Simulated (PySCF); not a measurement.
## Telling isomers of C6H10 apart by NMR

Method: geometry: GFN2-xTB, NMR shieldings at PBE0/pcSseg-1/GIAO, in PySCF (non-relativistic, single conformer, averaged over atoms made equivalent by symmetry, fast rotation or ring inversion, no solvent model).

Referencing at the same level of theory: ¹H (σ = 31.72 ppm) and ¹³C (σ = 186.93 ppm) against TMS. Where no couplings were computed, multiplicities follow the n + 1 count of equivalent neighbours, and m marks all less simple cases (inequivalent or close neighbours, rings, F or P nearby). Shifts are as computed. Against solution values, carbons near 30 ppm lie about +3 ppm off and those near 130 ppm about +5 ppm. Of 1211 compounds with measured shifts, 218 miss one by over three times the rms of a fit or turn the order of signals round; such compounds aren't used in these exercises.

(1) Tabulate the signals of `C=C1CC(C)C1`, `CC[C@@H]1[C@H]2C[C@@H]12`, `C#CC(C)(C)C` and their relative energies.

(2) What is the quickest way to tell CC[C@@H]1[C@H]2C[C@@H]12 from C#CC(C)(C)C?

(3) What is the quickest way to tell C=C1CC(C)C1 from CC[C@@H]1[C@H]2C[C@@H]12?

(4) What is the quickest way to tell C=C1CC(C)C1 from C#CC(C)(C)C?

## Answers

(1) 
```json
{"SMILES": "C=C1CC(C)C1", "carbon types": "1×C 1×CH 3×CH2 1×CH3", "δC": "154.2, 115.3, 39.1, 25.1, 24.7", "δH": "5.25 (s, 2H), 2.96 (m, 2H), 2.30 (m, 1H), 2.29 (m, 2H), 1.13 (d, 3H)", "E rel. (kcal/mol)": "0.0"}
{"SMILES": "CC[C@@H]1[C@H]2C[C@@H]12", "carbon types": "3×CH 2×CH2 1×CH3", "δC": "46.7, 28.2, 27.3, 16.8, 4.8", "δH": "1.60 (m, 2H), 1.26 (m, 2H), 1.15 (m, 1H), 1.05 (t, 3H), 0.44 (m, 1H), 0.19 (m, 1H)", "E rel. (kcal/mol)": "16.9"}
{"SMILES": "C#CC(C)(C)C", "carbon types": "2×C 1×CH 3×CH3", "δC": "97.7, 74.2, 32.9, 27.6", "δH": "1.53 (s, 1H), 1.30 (s, 9H)", "E rel. (kcal/mol)": "12.1"}
```

Energies are electronic energies at PBE0/pcSseg-1 on these geometries, without zero-point or thermal terms, each for the one conformer computed, which needn't be the lowest.

(2) Count the carbon signals: 5 against 4. The first has an sp3 CH2 at 28.2 ppm, the second an alkyne carbon (C) at 97.7 ppm. Their most deshielded carbons lie at 46.7 and 97.7 ppm.

(3) Both give the same number of carbon signals, but DEPT or the intensities differ. The first has a fully substituted alkene carbon (C) at 154.2 ppm, the second a three-membered-ring carbon (CH) at 46.7 ppm. In the proton spectra the most deshielded non-exchanging signals are 5.25 (s, 2H) and 1.60 (m, 2H).

(4) Count the carbon signals: 5 against 4. The first has a terminal =CH2 carbon at 115.3 ppm, the second a propargylic quaternary sp3 carbon (C) at 27.6 ppm. Their most deshielded carbons lie at 154.2 and 97.7 ppm. In the proton spectra the most deshielded non-exchanging signals are 5.25 (s, 2H) and 1.53 (s, 1H).

Cost: 3 timed runs behind this (PBE0/pcSseg-1 NMR shielding; inputs of 16 atoms) took 15 to 61 s of wall time each, on one thread (processor not recorded).
